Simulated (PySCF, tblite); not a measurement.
# HNO: fragmentation of the cation, part 2 of 3

tblite 0.8.0 and PySCF 2.14.0. Atoms count from 0. Earlier steps stand in the parts before.

## 19. Fragmentation of the cation: B3LYP-D3(BJ)/def2-TZVP

This step combines the energies above: geometries from PBE0-D3(BJ)/def2-SVP, zero-point and thermal terms from PBE0-D3(BJ)/def2-SVP.

What the job is given:

```
{"job": {"kind": "ms", "cap": 5, "geom": {"xc": "PBE0", "basis": "def2-SVP", "d3": "d3bj", "grid": 1}, "hess": 1, "level": {"xc": "B3LYP", "basis": "def2-TZVP", "d3": "d3bj"}}, "charge": 0, "multiplicity": 1}
N     -0.055535     0.432270    -0.003881
O      0.958994    -0.186996    -0.028203
H     -0.880497    -0.250349     0.006977
```

Output (the driver's rows laid out field by field):

```text
fragmentation thresholds of the radical cation, B3LYP-D3(BJ)/def2-TZVP // PBE0-D3(BJ)/def2-SVP

row 1
  mz                      30
  route                   bond cut
  ion                     formula NO, charge 1, multiplicity 1, smiles N#[O+], kept yes, pieces 1, point_group Cinfv
  lost                    formula H, charge 0, multiplicity 2, smiles [H], kept yes, pieces 1
  threshold_ev            11.6376
  electronic_ev           11.8638
  enthalpy                1127.8
```

It took 17 s on 1 thread of Arm Neoverse V1, shared host.

Some single points behind these values are not shown above.

Key values:

| quantity | value |
| --- | --- |
| vertical ionisation | 10.49 eV |
| adiabatic ionisation | 10.15 eV |

Thresholds above the neutral molecule, for the routes that were computed (an m/z can be reached lower by another route):

| m/z | ion | lost | route | eV |
| --- | --- | --- | --- | --- |
| 30 | N#[O+] | [H] | bond cut | 11.64 |

## 20. Single point (HNO): wavefunction

Geometry: PBE0-D3(BJ)/def2-SVP.

What the job is given:

```
{"job": {"kind": "sp", "xc": "CCSD(T)", "basis": "aug-cc-pVTZ", "grid": 2}, "charge": 0, "multiplicity": 1}
N     -0.055535     0.432270    -0.003881
O      0.958994    -0.186996    -0.028203
H     -0.880497    -0.250349     0.006977
```

Method: wavefunction single point, frozen core, gas phase.

What it wrote:

```text
final grid: 27576 points
cycle   1  E = -129.7590625682  dE =  1.807e-01  |g| = 6.226e-01  |ddm| = 2.868e+00
cycle   2  E = -129.7938799690  dE = -3.482e-02  |g| = 5.333e-01  |ddm| = 1.085e+00
cycle   3  E = -129.8395707351  dE = -4.569e-02  |g| = 5.569e-02  |ddm| = 5.211e-01
cycle   4  E = -129.8404533265  dE = -8.826e-04  |g| = 2.288e-02  |ddm| = 8.155e-02
cycle   5  E = -129.8406584862  dE = -2.052e-04  |g| = 7.438e-03  |ddm| = 4.066e-02
cycle   6  E = -129.8406983880  dE = -3.990e-05  |g| = 3.465e-03  |ddm| = 1.763e-02
cycle   7  E = -129.8407070048  dE = -8.617e-06  |g| = 1.034e-03  |ddm| = 9.877e-03
cycle   8  E = -129.8407076838  dE = -6.790e-07  |g| = 1.969e-04  |ddm| = 3.036e-03
cycle   9  E = -129.8407077170  dE = -3.323e-08  |g| = 4.507e-05  |ddm| = 6.399e-04
cycle  10  E = -129.8407077186  dE = -1.589e-09  |g| = 9.271e-06  |ddm| = 1.456e-04
converged SCF energy = -129.8407077186
E(HF, exact integrals) = -129.8407597149
E(MP2) = -130.2828178950
E(CCSD) = -130.2883217871
E(CCSD(T)) = -130.3087947326
T1 diagnostic = 0.0156
```

Run time: 39 s. Hardware: 1 thread of Arm Neoverse V1, shared host; peak memory 1.1 GiB.

## 21. Single point (HNO+ (doublet)): wavefunction

Geometry: PBE0-D3(BJ)/def2-SVP, that of another charge or spin state.

What the job is given:

```
{"job": {"kind": "sp", "xc": "CCSD(T)", "basis": "aug-cc-pVTZ", "grid": 2}, "charge": 1, "multiplicity": 2}
N     -0.055535     0.432270    -0.003881
O      0.958994    -0.186996    -0.028203
H     -0.880497    -0.250349     0.006977
```

Method: wavefunction single point, frozen core, gas phase.

What it wrote:

```text
final grid: 27576 points
cycle   1  E = -129.4695060137  dE = -5.165e-02  |g| = 1.358e-01  |ddm| = 5.930e-01
cycle   2  E = -129.4754262629  dE = -5.920e-03  |g| = 8.332e-02  |ddm| = 2.419e-01
cycle   3  E = -129.4781299035  dE = -2.704e-03  |g| = 3.589e-02  |ddm| = 9.831e-02
cycle   4  E = -129.4795404119  dE = -1.411e-03  |g| = 2.426e-02  |ddm| = 5.579e-02
cycle   5  E = -129.4813298461  dE = -1.789e-03  |g| = 1.963e-02  |ddm| = 7.573e-02
cycle   6  E = -129.4840382689  dE = -2.708e-03  |g| = 1.590e-02  |ddm| = 1.360e-01
cycle   7  E = -129.4860105220  dE = -1.972e-03  |g| = 1.239e-02  |ddm| = 1.354e-01
cycle   8  E = -129.4865498774  dE = -5.394e-04  |g| = 1.309e-02  |ddm| = 5.003e-02
cycle   9  E = -129.4864055147  dE =  1.444e-04  |g| = 1.331e-02  |ddm| = 1.017e-02
cycle  10  E = -129.4876390206  dE = -1.234e-03  |g| = 1.316e-02  |ddm| = 1.012e-01
cycle  11  E = -129.4889724035  dE = -1.333e-03  |g| = 1.168e-02  |ddm| = 1.221e-01
cycle  12  E = -129.4897350871  dE = -7.627e-04  |g| = 6.348e-03  |ddm| = 9.744e-02
cycle  13  E = -129.4899906500  dE = -2.556e-04  |g| = 2.273e-03  |ddm| = 7.120e-02
cycle  14  E = -129.4900022735  dE = -1.162e-05  |g| = 8.519e-04  |ddm| = 1.372e-02
cycle  15  E = -129.4900018999  dE =  3.736e-07  |g| = 4.780e-04  |ddm| = 3.754e-03
cycle  16  E = -129.4899995936  dE =  2.306e-06  |g| = 8.411e-04  |ddm| = 1.694e-02
cycle  17  E = -129.4900028598  dE = -3.266e-06  |g| = 3.099e-04  |ddm| = 6.547e-03
cycle  18  E = -129.4900032511  dE = -3.913e-07  |g| = 1.482e-04  |ddm| = 1.982e-03
cycle  19  E = -129.4900033738  dE = -1.227e-07  |g| = 9.940e-06  |ddm| = 1.790e-03
cycle  20  E = -129.4900033742  dE = -4.481e-10  |g| = 3.819e-06  |ddm| = 9.804e-05
converged SCF energy = -129.4900033742
E(HF, exact integrals) = -129.4900651074
E(MP2) = -129.8719600462
E(CCSD) = -129.9063932785
E(CCSD(T)) = -129.9270090021
T1 diagnostic = 0.0974
```

It took 3.1 min on 1 thread of Arm Neoverse V1, shared host; peak memory 7.5 GiB.

## 22. Single point (HNO): wavefunction

Geometry: PBE0-D3(BJ)/def2-SVP, that of another charge or spin state.

What the job is given:

```
{"job": {"kind": "sp", "xc": "CCSD(T)", "basis": "aug-cc-pVTZ", "grid": 2}, "charge": 0, "multiplicity": 1}
N     -0.015932     0.333041    -0.011453
O      1.005429    -0.120226    -0.049435
H     -0.943574    -0.222966     0.010675
```

With the program's defaults for keys left out, this is: wavefunction single point, frozen core, gas phase.

What it wrote:

```text
final grid: 27576 points
cycle   1  E = -129.7618103970  dE =  4.028e-01  |g| = 5.624e-01  |ddm| = 2.988e+00
cycle   2  E = -129.7982928789  dE = -3.648e-02  |g| = 4.152e-01  |ddm| = 9.391e-01
cycle   3  E = -129.8252075153  dE = -2.691e-02  |g| = 5.291e-02  |ddm| = 4.216e-01
cycle   4  E = -129.8259451094  dE = -7.376e-04  |g| = 1.984e-02  |ddm| = 7.635e-02
cycle   5  E = -129.8261029348  dE = -1.578e-04  |g| = 6.389e-03  |ddm| = 3.667e-02
cycle   6  E = -129.8261333676  dE = -3.043e-05  |g| = 2.765e-03  |ddm| = 1.581e-02
cycle   7  E = -129.8261389066  dE = -5.539e-06  |g| = 6.456e-04  |ddm| = 8.511e-03
cycle   8  E = -129.8261391230  dE = -2.164e-07  |g| = 1.176e-04  |ddm| = 1.765e-03
cycle   9  E = -129.8261391328  dE = -9.785e-09  |g| = 3.338e-05  |ddm| = 3.447e-04
converged SCF energy = -129.8261391328
E(HF, exact integrals) = -129.8261974706
E(MP2) = -130.2586711366
E(CCSD) = -130.2663739000
E(CCSD(T)) = -130.2853277544
T1 diagnostic = 0.0149
```

Wall time 35 s (1 thread of Arm Neoverse V1, shared host); peak memory 1.2 GiB.

## 23. Single point (HNO+ (doublet), [NH+]=O): wavefunction

Geometry: PBE0-D3(BJ)/def2-SVP.

What the job is given:

```
{"job": {"kind": "sp", "xc": "CCSD(T)", "basis": "aug-cc-pVTZ", "grid": 2}, "charge": 1, "multiplicity": 2}
N     -0.015932     0.333041    -0.011453
O      1.005429    -0.120226    -0.049435
H     -0.943574    -0.222966     0.010675
```

Method: wavefunction single point, frozen core, gas phase.

What it wrote:

```text
final grid: 27576 points
cycle   1  E = -129.4943620605  dE = -4.995e-02  |g| = 1.185e-01  |ddm| = 5.897e-01
cycle   2  E = -129.4993902545  dE = -5.028e-03  |g| = 3.832e-02  |ddm| = 2.098e-01
cycle   3  E = -129.5001501139  dE = -7.599e-04  |g| = 1.647e-02  |ddm| = 5.772e-02
cycle   4  E = -129.5004617430  dE = -3.116e-04  |g| = 1.234e-02  |ddm| = 3.929e-02
cycle   5  E = -129.5005976027  dE = -1.359e-04  |g| = 6.042e-03  |ddm| = 1.916e-02
cycle   6  E = -129.5007477111  dE = -1.501e-04  |g| = 4.712e-03  |ddm| = 2.584e-02
cycle   7  E = -129.5009018185  dE = -1.541e-04  |g| = 3.700e-03  |ddm| = 3.465e-02
cycle   8  E = -129.5009852307  dE = -8.341e-05  |g| = 3.381e-03  |ddm| = 2.249e-02
cycle   9  E = -129.5010562068  dE = -7.098e-05  |g| = 3.261e-03  |ddm| = 1.950e-02
cycle  10  E = -129.5011097302  dE = -5.352e-05  |g| = 3.217e-03  |ddm| = 1.454e-02
cycle  11  E = -129.5012225006  dE = -1.128e-04  |g| = 3.126e-03  |ddm| = 3.093e-02
cycle  12  E = -129.5016408297  dE = -4.183e-04  |g| = 5.842e-03  |ddm| = 2.335e-01
cycle  13  E = -129.5012767220  dE =  3.641e-04  |g| = 4.164e-03  |ddm| = 2.171e-01
cycle  14  E = -129.5015606236  dE = -2.839e-04  |g| = 3.003e-03  |ddm| = 9.506e-02
cycle  15  E = -129.5016779087  dE = -1.173e-04  |g| = 4.980e-04  |ddm| = 9.425e-02
cycle  16  E = -129.5016781227  dE = -2.140e-07  |g| = 1.236e-04  |ddm| = 6.095e-03
cycle  17  E = -129.5016782008  dE = -7.813e-08  |g| = 9.572e-05  |ddm| = 1.037e-03
cycle  18  E = -129.5016782441  dE = -4.330e-08  |g| = 3.628e-05  |ddm| = 2.252e-03
cycle  19  E = -129.5016782393  dE =  4.867e-09  |g| = 4.620e-05  |ddm| = 1.639e-03
converged SCF energy = -129.5016782393
E(HF, exact integrals) = -129.5017534847
E(MP2) = -129.9053943151
E(CCSD) = -129.9169578580
E(CCSD(T)) = -129.9361832813
T1 diagnostic = 0.0534
```

It took 3 min on 1 thread of Arm Neoverse V1, shared host; peak memory 7.6 GiB.

## 24. Single point (NO+): wavefunction

Geometry: PBE0-D3(BJ)/def2-SVP.

What the job is given:

```
{"job": {"kind": "sp", "xc": "CCSD(T)", "basis": "aug-cc-pVTZ", "grid": 2}, "charge": 1, "multiplicity": 1}
N      0.002530     0.399889    -0.007707
O      0.906262    -0.152135    -0.052688
```

Level: wavefunction single point, frozen core, gas phase.

What it wrote:

```text
final grid: 22200 points
cycle   1  E = -128.8503909452  dE =  8.407e-01  |g| = 7.201e-01  |ddm| = 2.668e+00
cycle   2  E = -128.9415086796  dE = -9.112e-02  |g| = 4.016e-01  |ddm| = 1.295e+00
cycle   3  E = -128.9635784402  dE = -2.207e-02  |g| = 1.505e-01  |ddm| = 5.037e-01
cycle   4  E = -128.9668918932  dE = -3.313e-03  |g| = 1.482e-02  |ddm| = 1.507e-01
cycle   5  E = -128.9669541494  dE = -6.226e-05  |g| = 2.146e-03  |ddm| = 3.059e-02
cycle   6  E = -128.9669554369  dE = -1.288e-06  |g| = 1.895e-04  |ddm| = 5.183e-03
cycle   7  E = -128.9669554476  dE = -1.064e-08  |g| = 2.655e-05  |ddm| = 5.655e-04
cycle   8  E = -128.9669554478  dE = -2.090e-10  |g| = 9.174e-06  |ddm| = 7.397e-05
converged SCF energy = -128.9669554478
E(HF, exact integrals) = -128.9670638550
E(MP2) = -129.3760501356
E(CCSD) = -129.3690831032
E(CCSD(T)) = -129.3890038114
T1 diagnostic = 0.0167
```

Wall time 11 s (1 thread of Arm Neoverse V1, shared host); peak memory 0.59 GiB.

## 25. Single point (H radical): wavefunction

Geometry: atom.

What the job is given:

```
{"job": {"kind": "sp", "xc": "CCSD(T)", "basis": "aug-cc-pVTZ", "grid": 2}, "charge": 0, "multiplicity": 2}
H      0.000000     0.000000     0.000000
```

Level: wavefunction single point, frozen core, gas phase.

What it wrote:

```text
final grid: 5376 points
cycle   1  E = -0.4886161531  dE = -1.657e-01  |g| = 7.409e-02  |ddm| = 9.514e-01
cycle   2  E = -0.4980704924  dE = -9.454e-03  |g| = 2.929e-02  |ddm| = 2.429e-01
cycle   3  E = -0.4998202702  dE = -1.750e-03  |g| = 7.675e-04  |ddm| = 1.592e-01
cycle   4  E = -0.4998211564  dE = -8.863e-07  |g| = 9.342e-05  |ddm| = 4.419e-03
cycle   5  E = -0.4998211760  dE = -1.953e-08  |g| = 8.877e-06  |ddm| = 5.878e-04
cycle   6  E = -0.4998211760  dE = -5.757e-11  |g| = 2.839e-08  |ddm| = 5.007e-05
converged SCF energy = -0.4998211760
E(HF, exact integrals) = -0.4998211760
```

Wall time 0.03 s (1 thread of Arm Neoverse V1, shared host).

## 26. Fragmentation of the cation: CCSD(T)/aug-cc-pVTZ

This step combines the energies above: geometries from PBE0-D3(BJ)/def2-SVP, zero-point and thermal terms from PBE0-D3(BJ)/def2-SVP.

What the job is given:

```
{"job": {"kind": "ms", "cap": 5, "geom": {"xc": "PBE0", "basis": "def2-SVP", "d3": "d3bj", "grid": 1}, "hess": 1, "level": {"xc": "CCSD(T)", "basis": "aug-cc-pVTZ"}}, "charge": 0, "multiplicity": 1}
N     -0.055535     0.432270    -0.003881
O      0.958994    -0.186996    -0.028203
H     -0.880497    -0.250349     0.006977
```

Output (the driver's rows laid out field by field):

```text
fragmentation thresholds of the radical cation, CCSD(T)/aug-cc-pVTZ // PBE0-D3(BJ)/def2-SVP

row 1
  mz                      30
  route                   bond cut
  ion                     formula NO, charge 1, multiplicity 1, smiles N#[O+], kept yes, pieces 1, point_group Cinfv
  lost                    formula H, charge 0, multiplicity 2, smiles [H], kept yes, pieces 1
  threshold_ev            11.2018
  electronic_ev           11.428
  enthalpy                1085.75
```

Run time: 7.5 min. Hardware: 1 thread of Arm Neoverse V1, shared host.

From this job:

| quantity | value |
| --- | --- |
| vertical ionisation | 10.39 eV |
| adiabatic ionisation | 10.13 eV |

Thresholds above the neutral molecule, for the routes that were computed (an m/z can be reached lower by another route):

```
m/z     ion  lost     route     eV
 30  N#[O+]   [H]  bond cut  11.20
```

## 27. Single point (HNO): wavefunction

Geometry: PBE0-D3(BJ)/def2-SVP.

What the job is given:

```
{"job": {"kind": "sp", "xc": "MP2", "basis": "aug-cc-pVTZ", "grid": 2}, "charge": 0, "multiplicity": 1}
N     -0.055535     0.432270    -0.003881
O      0.958994    -0.186996    -0.028203
H     -0.880497    -0.250349     0.006977
```

With the program's defaults for keys left out, this is: wavefunction single point, frozen core, gas phase.

What it wrote:

```text
final grid: 27576 points
cycle   1  E = -129.7590625682  dE =  1.807e-01  |g| = 6.226e-01  |ddm| = 2.868e+00
cycle   2  E = -129.7938799690  dE = -3.482e-02  |g| = 5.333e-01  |ddm| = 1.085e+00
cycle   3  E = -129.8395707351  dE = -4.569e-02  |g| = 5.569e-02  |ddm| = 5.211e-01
cycle   4  E = -129.8404533265  dE = -8.826e-04  |g| = 2.288e-02  |ddm| = 8.155e-02
cycle   5  E = -129.8406584862  dE = -2.052e-04  |g| = 7.438e-03  |ddm| = 4.066e-02
cycle   6  E = -129.8406983880  dE = -3.990e-05  |g| = 3.465e-03  |ddm| = 1.763e-02
cycle   7  E = -129.8407070048  dE = -8.617e-06  |g| = 1.034e-03  |ddm| = 9.877e-03
cycle   8  E = -129.8407076838  dE = -6.790e-07  |g| = 1.969e-04  |ddm| = 3.036e-03
cycle   9  E = -129.8407077170  dE = -3.323e-08  |g| = 4.507e-05  |ddm| = 6.399e-04
cycle  10  E = -129.8407077186  dE = -1.589e-09  |g| = 9.271e-06  |ddm| = 1.456e-04
converged SCF energy = -129.8407077186
E(HF, exact integrals) = -129.8407597149
E(MP2) = -130.2828180456
```

It took 1.9 s on 1 thread of Arm Neoverse V1, shared host.

## 28. Single point (HNO+ (doublet)): wavefunction

Geometry: PBE0-D3(BJ)/def2-SVP, that of another charge or spin state.

What the job is given:

```
{"job": {"kind": "sp", "xc": "MP2", "basis": "aug-cc-pVTZ", "grid": 2}, "charge": 1, "multiplicity": 2}
N     -0.055535     0.432270    -0.003881
O      0.958994    -0.186996    -0.028203
H     -0.880497    -0.250349     0.006977
```

Level: wavefunction single point, frozen core, gas phase.

What it wrote:

```text
final grid: 27576 points
cycle   1  E = -129.4695060137  dE = -5.165e-02  |g| = 1.358e-01  |ddm| = 5.930e-01
cycle   2  E = -129.4754262629  dE = -5.920e-03  |g| = 8.332e-02  |ddm| = 2.419e-01
cycle   3  E = -129.4781299035  dE = -2.704e-03  |g| = 3.589e-02  |ddm| = 9.831e-02
cycle   4  E = -129.4795404119  dE = -1.411e-03  |g| = 2.426e-02  |ddm| = 5.579e-02
cycle   5  E = -129.4813298461  dE = -1.789e-03  |g| = 1.963e-02  |ddm| = 7.573e-02
cycle   6  E = -129.4840382689  dE = -2.708e-03  |g| = 1.590e-02  |ddm| = 1.360e-01
cycle   7  E = -129.4860105220  dE = -1.972e-03  |g| = 1.239e-02  |ddm| = 1.354e-01
cycle   8  E = -129.4865498774  dE = -5.394e-04  |g| = 1.309e-02  |ddm| = 5.003e-02
cycle   9  E = -129.4864055147  dE =  1.444e-04  |g| = 1.331e-02  |ddm| = 1.017e-02
cycle  10  E = -129.4876390206  dE = -1.234e-03  |g| = 1.316e-02  |ddm| = 1.012e-01
cycle  11  E = -129.4889724035  dE = -1.333e-03  |g| = 1.168e-02  |ddm| = 1.221e-01
cycle  12  E = -129.4897350871  dE = -7.627e-04  |g| = 6.348e-03  |ddm| = 9.744e-02
cycle  13  E = -129.4899906500  dE = -2.556e-04  |g| = 2.273e-03  |ddm| = 7.120e-02
cycle  14  E = -129.4900022735  dE = -1.162e-05  |g| = 8.519e-04  |ddm| = 1.372e-02
cycle  15  E = -129.4900018999  dE =  3.736e-07  |g| = 4.780e-04  |ddm| = 3.754e-03
cycle  16  E = -129.4899995936  dE =  2.306e-06  |g| = 8.411e-04  |ddm| = 1.694e-02
cycle  17  E = -129.4900028598  dE = -3.266e-06  |g| = 3.099e-04  |ddm| = 6.547e-03
cycle  18  E = -129.4900032511  dE = -3.913e-07  |g| = 1.482e-04  |ddm| = 1.982e-03
cycle  19  E = -129.4900033738  dE = -1.227e-07  |g| = 9.940e-06  |ddm| = 1.790e-03
cycle  20  E = -129.4900033742  dE = -4.481e-10  |g| = 3.819e-06  |ddm| = 9.804e-05
converged SCF energy = -129.4900033742
E(HF, exact integrals) = -129.4900651074
E(MP2) = -129.8719600447
```

It took 3.7 s on 1 thread of Arm Neoverse V1, shared host.

## 29. Single point (HNO): wavefunction

Geometry: PBE0-D3(BJ)/def2-SVP, that of another charge or spin state.

What the job is given:

```
{"job": {"kind": "sp", "xc": "MP2", "basis": "aug-cc-pVTZ", "grid": 2}, "charge": 0, "multiplicity": 1}
N     -0.015932     0.333041    -0.011453
O      1.005429    -0.120226    -0.049435
H     -0.943574    -0.222966     0.010675
```

Level: wavefunction single point, frozen core, gas phase.

What it wrote:

```text
final grid: 27576 points
cycle   1  E = -129.7618103970  dE =  4.028e-01  |g| = 5.624e-01  |ddm| = 2.988e+00
cycle   2  E = -129.7982928789  dE = -3.648e-02  |g| = 4.152e-01  |ddm| = 9.391e-01
cycle   3  E = -129.8252075153  dE = -2.691e-02  |g| = 5.291e-02  |ddm| = 4.216e-01
cycle   4  E = -129.8259451094  dE = -7.376e-04  |g| = 1.984e-02  |ddm| = 7.635e-02
cycle   5  E = -129.8261029348  dE = -1.578e-04  |g| = 6.389e-03  |ddm| = 3.667e-02
cycle   6  E = -129.8261333676  dE = -3.043e-05  |g| = 2.765e-03  |ddm| = 1.581e-02
cycle   7  E = -129.8261389066  dE = -5.539e-06  |g| = 6.456e-04  |ddm| = 8.511e-03
cycle   8  E = -129.8261391230  dE = -2.164e-07  |g| = 1.176e-04  |ddm| = 1.765e-03
cycle   9  E = -129.8261391328  dE = -9.785e-09  |g| = 3.338e-05  |ddm| = 3.447e-04
converged SCF energy = -129.8261391328
E(HF, exact integrals) = -129.8261974706
E(MP2) = -130.2586714352
```

It took 1.9 s on 1 thread of Arm Neoverse V1, shared host.

## 30. Single point (HNO+ (doublet), [NH+]=O): wavefunction

Geometry: PBE0-D3(BJ)/def2-SVP.

What the job is given:

```
{"job": {"kind": "sp", "xc": "MP2", "basis": "aug-cc-pVTZ", "grid": 2}, "charge": 1, "multiplicity": 2}
N     -0.015932     0.333041    -0.011453
O      1.005429    -0.120226    -0.049435
H     -0.943574    -0.222966     0.010675
```

Method: wavefunction single point, frozen core, gas phase.

What it wrote:

```text
final grid: 27576 points
cycle   1  E = -129.4943620605  dE = -4.995e-02  |g| = 1.185e-01  |ddm| = 5.897e-01
cycle   2  E = -129.4993902545  dE = -5.028e-03  |g| = 3.832e-02  |ddm| = 2.098e-01
cycle   3  E = -129.5001501139  dE = -7.599e-04  |g| = 1.647e-02  |ddm| = 5.772e-02
cycle   4  E = -129.5004617430  dE = -3.116e-04  |g| = 1.234e-02  |ddm| = 3.929e-02
cycle   5  E = -129.5005976027  dE = -1.359e-04  |g| = 6.042e-03  |ddm| = 1.916e-02
cycle   6  E = -129.5007477111  dE = -1.501e-04  |g| = 4.712e-03  |ddm| = 2.584e-02
cycle   7  E = -129.5009018185  dE = -1.541e-04  |g| = 3.700e-03  |ddm| = 3.465e-02
cycle   8  E = -129.5009852307  dE = -8.341e-05  |g| = 3.381e-03  |ddm| = 2.249e-02
cycle   9  E = -129.5010562068  dE = -7.098e-05  |g| = 3.261e-03  |ddm| = 1.950e-02
cycle  10  E = -129.5011097302  dE = -5.352e-05  |g| = 3.217e-03  |ddm| = 1.454e-02
cycle  11  E = -129.5012225006  dE = -1.128e-04  |g| = 3.126e-03  |ddm| = 3.093e-02
cycle  12  E = -129.5016408297  dE = -4.183e-04  |g| = 5.842e-03  |ddm| = 2.335e-01
cycle  13  E = -129.5012767220  dE =  3.641e-04  |g| = 4.164e-03  |ddm| = 2.171e-01
cycle  14  E = -129.5015606236  dE = -2.839e-04  |g| = 3.003e-03  |ddm| = 9.506e-02
cycle  15  E = -129.5016779087  dE = -1.173e-04  |g| = 4.980e-04  |ddm| = 9.425e-02
cycle  16  E = -129.5016781227  dE = -2.140e-07  |g| = 1.236e-04  |ddm| = 6.095e-03
cycle  17  E = -129.5016782008  dE = -7.813e-08  |g| = 9.572e-05  |ddm| = 1.037e-03
cycle  18  E = -129.5016782441  dE = -4.330e-08  |g| = 3.628e-05  |ddm| = 2.252e-03
cycle  19  E = -129.5016782393  dE =  4.867e-09  |g| = 4.620e-05  |ddm| = 1.639e-03
converged SCF energy = -129.5016782393
E(HF, exact integrals) = -129.5017534847
E(MP2) = -129.9053945937
```

Run time: 4 s. Hardware: 1 thread of Arm Neoverse V1, shared host.

## 31. Single point (NO+): wavefunction

Geometry: PBE0-D3(BJ)/def2-SVP.

What the job is given:

```
{"job": {"kind": "sp", "xc": "MP2", "basis": "aug-cc-pVTZ", "grid": 2}, "charge": 1, "multiplicity": 1}
N      0.002530     0.399889    -0.007707
O      0.906262    -0.152135    -0.052688
```

Level: wavefunction single point, frozen core, gas phase.

What it wrote:

```text
final grid: 22200 points
cycle   1  E = -128.8503909452  dE =  8.407e-01  |g| = 7.201e-01  |ddm| = 2.668e+00
cycle   2  E = -128.9415086796  dE = -9.112e-02  |g| = 4.016e-01  |ddm| = 1.295e+00
cycle   3  E = -128.9635784402  dE = -2.207e-02  |g| = 1.505e-01  |ddm| = 5.037e-01
cycle   4  E = -128.9668918932  dE = -3.313e-03  |g| = 1.482e-02  |ddm| = 1.507e-01
cycle   5  E = -128.9669541494  dE = -6.226e-05  |g| = 2.146e-03  |ddm| = 3.059e-02
cycle   6  E = -128.9669554369  dE = -1.288e-06  |g| = 1.895e-04  |ddm| = 5.183e-03
cycle   7  E = -128.9669554476  dE = -1.064e-08  |g| = 2.655e-05  |ddm| = 5.655e-04
cycle   8  E = -128.9669554478  dE = -2.090e-10  |g| = 9.174e-06  |ddm| = 7.397e-05
converged SCF energy = -128.9669554478
E(HF, exact integrals) = -128.9670638550
E(MP2) = -129.3760496258
```

It took 0.9 s on 1 thread of Arm Neoverse V1, shared host.

## 32. Single point (H radical): wavefunction

Geometry: atom.

What the job is given:

```
{"job": {"kind": "sp", "xc": "MP2", "basis": "aug-cc-pVTZ", "grid": 2}, "charge": 0, "multiplicity": 2}
H      0.000000     0.000000     0.000000
```

With the program's defaults for keys left out, this is: wavefunction single point, frozen core, gas phase.

What it wrote:

```text
final grid: 5376 points
cycle   1  E = -0.4886161531  dE = -1.657e-01  |g| = 7.409e-02  |ddm| = 9.514e-01
cycle   2  E = -0.4980704924  dE = -9.454e-03  |g| = 2.929e-02  |ddm| = 2.429e-01
cycle   3  E = -0.4998202702  dE = -1.750e-03  |g| = 7.675e-04  |ddm| = 1.592e-01
cycle   4  E = -0.4998211564  dE = -8.863e-07  |g| = 9.342e-05  |ddm| = 4.419e-03
cycle   5  E = -0.4998211760  dE = -1.953e-08  |g| = 8.877e-06  |ddm| = 5.878e-04
cycle   6  E = -0.4998211760  dE = -5.757e-11  |g| = 2.839e-08  |ddm| = 5.007e-05
converged SCF energy = -0.4998211760
E(HF, exact integrals) = -0.4998211760
```

Run time: 0.03 s. Hardware: 1 thread of Arm Neoverse V1, shared host.

[end of part 2 of 3]
